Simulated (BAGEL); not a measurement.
**RI-MP2/cc-pVTZ (density fitting with qzvpp-jkfit) run of BH3O2 (SMILES OBO)**

What is the energy change on altering one bond length of BH3O2 at RI-MP2/cc-pVTZ (density fitting with qzvpp-jkfit)? 

The results are computed with BAGEL 1.2.2.

11 further runs of the same task are left out: 5 that didn't finish, 6 set aside as unsound or not needed.

**1. The molecule**

BH3O2: 6 atoms, total charge 0, spin state singlet. SMILES: `OBO`. The shape is that of a PBE0-D4/def2-TZVP optimisation. This is one conformer, not always the lowest.

Bond lengths: O1–B2 1.356 Å, B2–O3 1.356 Å, O1–H4 0.958 Å, B2–H5 1.204 Å, O3–H6 0.958 Å. Angles: O1–B2–O3 116.8°, O1–B2–H5 121.6°, O3–B2–H5 121.6°, B2–O1–H4 112.7°, B2–O3–H6 112.7°.

**2. A single-point energy at RI-MP2/cc-pVTZ (density fitting with qzvpp-jkfit)**

File job.json:

```json
{ "bagel" : [

{
  "title" : "molecule",
  "basis" : "cc-pvtz.json",
  "df_basis" : "qzvpp-jkfit",
  "angstrom" : false,
  "finite_nucleus" : true,
  "geometry" : [
    { "atom" : "O", "xyz" : [ -2.22269587, -0.99116135, -0.47583304 ] },
    { "atom" : "B", "xyz" : [  0.09354144,  0.05310130, -0.13776103 ] },
    { "atom" : "O", "xyz" : [  1.09717499, -0.10166727,  2.21570388 ] },
    { "atom" : "H", "xyz" : [ -2.82457364, -0.81919628, -2.17431888 ] },
    { "atom" : "H", "xyz" : [  1.20526732,  1.06882910, -1.84456167 ] },
    { "atom" : "H", "xyz" : [  2.73103220,  0.66915202,  2.32965437 ] }
  ]
},
{
  "title" : "hf"
},
{
  "title" : "mp2",
  "ncore" : 2
}

]}
```

The basis set cc-pVTZ is read from a file made from the Basis Set Exchange's data (not shown).

Launch:

```
$ BAGEL_NUM_THREADS=1 BAGEL job.json > job.out
```

Output:

```text
* using 1 threads per process

  ===============================================================
  ===============================================================

  *** Geometry ***

  { "atom" : "O", "xyz" : [     -2.222696,     -0.991161,     -0.475833 ] },
  { "atom" : "B", "xyz" : [      0.093541,      0.053101,     -0.137761 ] },
  { "atom" : "O", "xyz" : [      1.097175,     -0.101667,      2.215704 ] },
  { "atom" : "H", "xyz" : [     -2.824574,     -0.819196,     -2.174319 ] },
  { "atom" : "H", "xyz" : [      1.205267,      1.068829,     -1.844562 ] },
  { "atom" : "H", "xyz" : [      2.731032,      0.669152,      2.329654 ] },

  Number of auxiliary basis functions:      283

  Since a DF basis is specified, we compute 2- and 3-index integrals:
    o Being stored without compression. Storage requirement is 0.039 GB

  Number of basis functions:      132
  Number of electrons      :       24

    * METHOD: MOLECULE                             0.13

  *** RHF ***

  === Nuclear Repulsion ===
    66.7052445688

      * DIIS with orbital gradients will be used.

  === RHF iteration (cc-pvtz.json) ===
      0       -176.03262600          0.02283216           0.03
      1       -176.21149659          0.01617276           0.03
      2       -176.33331755          0.00151921           0.03
      3       -176.33479167          0.00022637           0.03
      4       -176.33482522          0.00005203           0.03
      5       -176.33482746          0.00001168           0.03
      6       -176.33482761          0.00000345           0.03
      7       -176.33482762          0.00000085           0.03
      8       -176.33482763          0.00000022           0.03
      9       -176.33482763          0.00000007           0.03
     10       -176.33482763          0.00000003           0.03
     11       -176.33482763          0.00000001           0.03
    * SCF iteration converged.

    * Permanent dipole moment:
           (   -0.484290,    -0.442413,     0.743707) a.u.

    * METHOD: HF                                   0.52

  *** RHF ***

  === Nuclear Repulsion ===
    66.7052445688

      * DIIS with orbital gradients will be used.

  === RHF iteration (cc-pvtz.json) ===
      0       -176.33482763          0.00000000           0.03
    * SCF iteration converged.

    * Permanent dipole moment:
           (   -0.484290,    -0.442413,     0.743707) a.u.

  === DF-MP2 calculation ===

    * freezing 2 orbitals
    * 3-index integral transformation done
    * assembly done

      MP2 correlation energy:   -0.5990361939      0.04

      MP2 total energy:       -176.9338638193

    * METHOD: MP2                                  0.12

  ===============================================================
```

It took 0.9 s on 1 thread of Arm Neoverse V1, shared host.

**3. The distorted shape, same level**

File input.json:

```json
{ "bagel": [

{
  "title": "molecule",
  "basis": "cc-pvtz.json",
  "df_basis": "qzvpp-jkfit",
  "finite_nucleus": true,
  "geometry": [
    { "atom": "O", "xyz": [    -2.05931015,    -0.91407942,    -0.46443799 ] },
    { "atom": "B", "xyz": [     0.25692716,     0.13018323,    -0.12636599 ] },
    { "atom": "O", "xyz": [     1.26056071,    -0.02458534,     2.22709893 ] },
    { "atom": "H", "xyz": [    -2.66118792,    -0.74211435,    -2.16292383 ] },
    { "atom": "H", "xyz": [     1.36865304,     1.14591102,    -1.83316662 ] },
    { "atom": "H", "xyz": [     2.73103220,     0.66915202,     2.32965437 ] }
  ]
},

{ "title": "hf" },

{ "title": "mp2", "ncore": 2 }

]}
```

The basis set cc-pVTZ is read from a file made from the Basis Set Exchange's data (not shown).

Launch:

```
$ BAGEL_NUM_THREADS=1 BAGEL input.json > input.out
```

Output:

```text
* using 1 threads per process

  ===============================================================
  ===============================================================

  *** Geometry ***

  { "atom" : "O", "xyz" : [     -2.059310,     -0.914079,     -0.464438 ] },
  { "atom" : "B", "xyz" : [      0.256927,      0.130183,     -0.126366 ] },
  { "atom" : "O", "xyz" : [      1.260561,     -0.024585,      2.227099 ] },
  { "atom" : "H", "xyz" : [     -2.661188,     -0.742114,     -2.162924 ] },
  { "atom" : "H", "xyz" : [      1.368653,      1.145911,     -1.833167 ] },
  { "atom" : "H", "xyz" : [      2.731032,      0.669152,      2.329654 ] },

  Number of auxiliary basis functions:      283

  Since a DF basis is specified, we compute 2- and 3-index integrals:
    o Being stored without compression. Storage requirement is 0.039 GB

  Number of basis functions:      132
  Number of electrons      :       24

    * METHOD: MOLECULE                             0.13

  *** RHF ***

  === Nuclear Repulsion ===
    67.2928089735

      * DIIS with orbital gradients will be used.

  === RHF iteration (cc-pvtz.json) ===
      0       -176.02028008          0.02339066           0.03
      1       -176.20738490          0.01618891           0.03
      2       -176.32574015          0.00150919           0.03
      3       -176.32712160          0.00025047           0.03
      4       -176.32715525          0.00009932           0.03
      5       -176.32716074          0.00002502           0.03
      6       -176.32716119          0.00000765           0.03
      7       -176.32716123          0.00000161           0.03
      8       -176.32716124          0.00000040           0.03
      9       -176.32716124          0.00000018           0.03
     10       -176.32716124          0.00000006           0.04
     11       -176.32716124          0.00000002           0.03
     12       -176.32716124          0.00000001           0.03
    * SCF iteration converged.

    * Permanent dipole moment:
           (   -0.437331,    -0.424331,     0.761779) a.u.

    * METHOD: HF                                   0.55

  *** RHF ***

  === Nuclear Repulsion ===
    67.2928089735

      * DIIS with orbital gradients will be used.

  === RHF iteration (cc-pvtz.json) ===
      0       -176.32716124          0.00000000           0.03
    * SCF iteration converged.

    * Permanent dipole moment:
           (   -0.437331,    -0.424331,     0.761779) a.u.

  === DF-MP2 calculation ===

    * freezing 2 orbitals
    * 3-index integral transformation done
    * assembly done

      MP2 correlation energy:   -0.5952552136      0.04

      MP2 total energy:       -176.9224164499

    * METHOD: MP2                                  0.12

  ===============================================================
```

Run time: 0.94 s. Hardware: 1 thread of Arm Neoverse V1, shared host.

**4. What came out**

At RI-MP2/cc-pVTZ (density fitting with qzvpp-jkfit), 2 core orbitals frozen:

| quantity | value |
| --- | --- |
| first shape: total energy | -176.93386 Eh |
| first shape: correlation energy (2 core orbitals frozen) | -599.0 mEh |
| distorted shape: total energy | -176.92242 Eh |
| distorted shape: correlation energy (2 core orbitals frozen) | -595.3 mEh |
| energy change with the O3–H6 bond shortened from 0.958 to 0.862 Å | 0.311 eV |

What this shows: With the O3–H6 bond shortened from 0.958 to 0.862 Å the energy rises by 0.31 eV (30.1 kJ/mol). The first shape isn't relaxed at this level, so the change isn't measured from a minimum.
